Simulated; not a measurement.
Method: the program with LC-ωPBE/cc-pVTZ // B3LYP-D3(BJ)/def2-TZVP.

Input:
```yaml
crystal:
  periodic: [false, false, false]
  atoms:
    - { symbol: C, position_ang: [0.466706, -1.042432, 0.000496] }
    - { symbol: C, position_ang: [1.135432, 0.112004, 0.052251] }
    - { symbol: C, position_ang: [-0.112063, 0.97184, 0.013771] }
    - { symbol: C, position_ang: [-0.898136, -0.385176, -0.047029] }
    - { symbol: H, position_ang: [0.771645, -2.081108, -0.006068] }
    - { symbol: H, position_ang: [2.187282, 0.362736, 0.103484] }
    - { symbol: H, position_ang: [-0.226201, 1.607101, -0.867332] }
    - { symbol: H, position_ang: [-0.304392, 1.572965, 0.905165] }
    - { symbol: H, position_ang: [-1.549225, -0.576038, 0.80888] }
    - { symbol: H, position_ang: [-1.47105, -0.541892, -0.963618] }
basis:
  gaussian: { orbitals: cc-pVTZ }
hamiltonian:
  xc: lc_wpbe
```

Output:

```
Functional definition: LC-wPBE
1016 factors; their error is unknown
340 factors; integrals over basis functions are off by at most 1.8e-5 eV
mean field evaluation 1: about -4239.4973 eV, gradient 3.8e1 eV
mean field evaluation 2: about -4241.2118 eV, gradient 2.7e1 eV
mean field evaluation 4: about -4242.8370 eV, gradient 5.1e-1 eV
mean field evaluation 8: about -4242.8196 eV, gradient 3.7e-1 eV
mean field evaluation 16: about -4242.8198 eV, gradient 2.5e-5 eV
mean field -4242.81980527 eV, -155.9207519570 hartree, gradient 2.5e-5 eV, S^2 0.000000; 0 other end points of the search recorded, 0 dependent functions left out
reference -4242.81980527 eV, -155.9207519572 hartree; 15, 15 occupied and 189, 189 virtual orbitals, 1016 factors
Total energy: -4242.81980527 eV, -155.9207519572 hartree
```
